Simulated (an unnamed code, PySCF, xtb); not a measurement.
Bonds broken one at a time in the series C F-H. All species are isolated molecules in the gas phase. Strings in code marks are SMILES.

Quantity: homolytic bond dissociation enthalpy at 298 K (no spin–orbit term), in kcal/mol. Thermal and zero-point terms are GFN2-xTB rigid-rotor harmonic values (xtb).

Level 1: BP86/6-31G* // B3LYP-D3(BJ)/def2-TZVP (PySCF)
Level 2: frozen-core MP2/6-31G* // B3LYP-D3(BJ)/def2-TZVP (PySCF)
Level 3: HF/3-21G // B3LYP-D3(BJ)/def2-TZVP (PySCF)
Level 4: HF/cc-pVTZ // B3LYP-D3(BJ)/def2-TZVP (unnamed code)

| species | level 2 | level 3 | level 4 |
|---|---|---|---|
| C–F bond of `CF`, giving `[CH3]` and `[F]` | 108.6 | 55.1 | 65.9 |
| F–C bond of `FCF`, giving `[CH2]F` and `[F]` | 120.8 | 67.0 | 77.2 |
| F–C bond of `FC(F)(F)F`, giving `F[C](F)F` and `[F]` | 134.0 | 85.2 | 89.0 |
| F–C bond of `FC(F)F`, giving `F[CH]F` and `[F]` | 130.3 | 78.2 | 85.5 |

Task: What does level 1 give for each?

Result: 
- C–F bond of `CF`, giving `[CH3]` and `[F]`: 114.9
- F–C bond of `FCF`, giving `[CH2]F` and `[F]`: 124.2
- F–C bond of `FC(F)(F)F`, giving `F[C](F)F` and `[F]`: 135.5
- F–C bond of `FC(F)F`, giving `F[CH]F` and `[F]`: 132.2
